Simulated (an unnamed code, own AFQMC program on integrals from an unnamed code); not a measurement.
**The Al4–O6 bond of C$_{3}$H$_{10}$AlNO, singlet, worked out**

```tsv
atom	x (Å)	y (Å)	z (Å)
C	0.3236	-1.4701	-0.8952
N	0.0876	-0.6659	0.2762
C	0.1178	-1.4320	1.4941
Al	-0.2071	1.0988	0.1950
C	-0.2411	2.0595	-1.4970
O	-0.4624	1.9834	1.6333
H	-0.4342	-2.2718	-1.0137
H	1.3133	-1.9709	-0.8678
H	0.2949	-0.8566	-1.8099
H	1.0962	-1.9299	1.6542
H	-0.6515	-2.2312	1.5074
H	-0.0667	-0.7892	2.3696
H	-0.5710	3.0989	-1.3445
H	-0.9214	1.5944	-2.2289
H	0.7573	2.0944	-1.9639
H	-0.4582	1.6654	2.5357
```

The molecule and both fragments are relaxed with PBE0/def2-SVP; the fragments keep their bonds.

Basis def2-SVP. Only valence electrons are correlated. The unnamed code and our own AFQMC program on the same integrals; the CISD trial comes from CCSD amplitudes, and released means the phaseless constraint is let go. ± is one standard error of the sampling.

Total energies in eV. CBS is CCSD(T) at the limit of def2-TZVPP/QZVPP (MP2 extrapolated, CCSD(T) minus MP2 added); the highest rung of each member is named.

Cautions: C₃H₁₀AlNO (singlet): the released value is read at 0.63 1/Eh with a noise of 18 meV, more than in the cases checked, later times being too noisy (meV from the phaseless value at times in 1/Eh: -20 ± 19 at 0.21, -26 ± 16 at 0.42, -5 ± 18 at 0.63, 19 ± 23 at 0.90); C₃H₉AlN (doublet): the released value is read at 0.90 1/Eh with a noise of 24 meV, more than in the cases checked (meV from the phaseless value at times in 1/Eh: -4 ± 32 at 0.21, 4 ± 25 at 0.42, 7 ± 25 at 0.63, 0 ± 24 at 0.90); HO (doublet): full CI with its own frozen core.

```csv
member,count,CCSD(T)/def2-SVP,highest rung in def2-SVP,which,CCSD(T)/CBS
"C₃H₉AlN, doublet",+1,-11312.6691,-11312.7389 ± 0.0235,released AFQMC,-11327.3426
HO (doublet),+1,-2054.1927,-2054.2044,FCI,-2059.2946
"C₃H₁₀AlNO, singlet",-1,-13372.2818,-13372.3667 ± 0.0184,released AFQMC,-13392.4642
```

Question: Work out the best estimate of the bond energy: the CCSD(T)/CBS difference plus the step from CCSD(T) to the highest rung.

Answer: Sums with the counts: CCSD(T)/CBS 5.8270 eV, highest rung 5.4234 eV, CCSD(T)/def2-SVP 5.4200 eV. The step is 5.4234 − 5.4200 = 0.0034 eV, so the best estimate is 5.8270 + (0.0034) = 5.8304 eV = 562.5 kJ/mol, with sampling noise 0.030 eV. The step is under twice that noise, so its sign is open. The basis set is worth 0.407 eV of it. Zero-point, core-correlation and spin–orbit terms aren't in it. Past Ne the Hartree–Fock part of each CBS total tends to overshoot, since the cores don't follow the formula; that largely cancels in the difference.

Best estimates are given only where the step beyond CCSD(T) is under 0.3 eV and no member's determinant is very poor (T1 over 0.05, or 0.07 for open shells, ⟨S²⟩ too high by 0.3, two states mixed), so the hardest cases are missing from such tables.

Each member of a difference takes its own highest rung, so a best estimate needn't equal the limit plus the step of one row. Released energies are given only where the last usable release times agree within the noise; a slower fall can still hide under it.

Cost (inputs of 14 to 16 atoms), on AMD EPYC 7R13 (Zen 3): PBE/def2-SVP in the unnamed code (2 runs), 4.9 to 7 s each on one thread; PBE0/def2-SVP in the unnamed code (2 runs), 6 to 8.5 s each on one thread; CCSD(T)/def2-SVP in the unnamed code (2 runs), 5.5 to 13 s each on one NVIDIA H100 GPU, with one thread. Each time covers all that its run computed. The hosts and some GPUs were shared with other jobs. The unnamed code was a development build.
